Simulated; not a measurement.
A nudged elastic band was laid between two geometries of CH6BN + H (10 atoms, charge 0, multiplicity 2).

The calculation used UKS PBE-D4/6-31G*.

```json
{
  "movable images": "7",
  "climbing image": "yes",
  "spring": "5.0 eV/Å²",
  "optimiser": "quadratic models (default)",
  "start path": "through a guess of the saddle point",
  "force threshold": "0.05 eV/Å",
  "iteration limit": "60",
  "end points": "relaxed"
}
```

Initial state:

```xyz
10
Properties=species:S:1:pos:R:3
B 0.037 -0.096 -0.168
H 0.050 -0.389 1.008
C 1.375 0.078 -0.990
H 1.974 -0.852 -0.956
H 1.228 0.345 -2.053
H 2.014 0.856 -0.531
N -1.224 0.081 -0.759
H -2.101 -0.024 -0.254
H -1.350 0.328 -1.740
H -0.442 -0.328 3.672
```

Final state:

```xyz
10
Properties=species:S:1:pos:R:3
B -0.026 -0.380 -0.418
H -0.092 -0.265 2.205
C 1.376 0.030 -0.995
H 1.956 -0.865 -1.287
H 1.316 0.698 -1.880
H 1.979 0.544 -0.225
N -1.278 -0.010 -0.901
H -2.155 -0.316 -0.482
H -1.418 0.601 -1.715
H -0.096 -0.038 2.929
```

Which bonds break or form, and what moves?

Bonds broken: B1–H2. Bonds formed: H2–H10. CH6BN + H becomes CH5BN + H2.

What energy profile does the band end with?

It converged. The highest image is number 4 of 0 to 8, 0.200 eV above the first end and 0.124 eV above the last; the last end lies 0.076 eV above the first. A structure lower than the last end lies on the path between it and the top, so the climb from that side starts below the end, which may itself be a saddle point or a shallow side well. A vibrational analysis at the climbing image gives one clearly imaginary mode, 555i cm⁻¹: a first-order saddle point.

```
image  path coordinate (Å)  energy (eV)  B1–H2 (Å)  H2–H10 (Å)
    0                 0.00        0.000       1.21        2.71
    1                 0.42        0.002       1.21        2.39
    2                 0.84        0.022       1.22        1.96
    3                 1.26        0.074       1.24        1.50
    4                 1.68        0.200       1.58        0.92
    5                 2.29        0.108       2.15        0.78
    6                 2.90        0.066       2.60        0.76
    7                 3.52        0.069       2.67        0.76
    8                 4.13        0.076       2.63        0.76
```

What is the geometry of the highest image?


```xyz
10
Properties=species:S:1:pos:R:3
B 0.025 -0.028 -0.114
H -0.093 -0.321 1.432
C 1.395 0.097 -0.867
H 1.979 -0.837 -0.765
H 1.295 0.316 -1.949
H 2.019 0.891 -0.417
N -1.250 0.093 -0.658
H -2.099 -0.003 -0.103
H -1.435 0.285 -1.646
H -0.275 -0.491 2.316
```

Time of the run: 6.1 min on 1 thread of Arm Neoverse V1, on a shared host, peak memory 0.14 GiB.
